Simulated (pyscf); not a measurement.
H₃C–InH–SiH₂–OH → H₃C–In [singlet] + HO–SiH₃, a 1,1-elimination (singlet surface; In–Si, H–In broken, H–Si formed). PySCF, gas phase, ωB97X-D3(BJ)/def2-SVP geometries. Energies in kcal/mol from the reactant's lowest minimum found.

AM1 to PM7: differences of heats of formation from MOPAC, which are fitted to 298 K values and so differ in kind from electronic energies by zero-point and thermal terms. 

**Question.** In single points AM1 puts the saddle at 30.7 kcal/mol and the reaction energy at +1.8 kcal/mol. Should these be trusted to within a few kcal/mol? Compare with ωB97M-D3(BJ)/def2-TZVP.

**Answer.** ωB97M-D3(BJ)/def2-TZVP gives ΔE‡ = 27.5 kcal/mol and ΔE = +0.9 kcal/mol. AM1 lies 3.2 kcal/mol over it in the barrier and 0.9 kcal/mol over it in the reaction energy, so on this step the two agree to within a few kcal/mol. That alone does not make AM1 trustworthy to this margin. ωB97M-D3(BJ)/def2-TZVP has limits of its own: it puts the saddle several kcal/mol higher over the separated products than ωB97X-D3(BJ)/def2-TZVP does, a spread larger than AM1's differences here. On the product side the descent ends in a complex (not fully relaxed), 5.2 kcal/mol under the separated species and 25.4 kcal/mol under the saddle at ωB97X-D3(BJ)/def2-TZVP. The products may also form a dative adduct at H₃C–In [singlet]; it and routes through it were not searched. This is the saddle that the search found; another between the same sides may lie lower. In the def2 sets elements past Kr carry core potentials, without spin-orbit coupling.
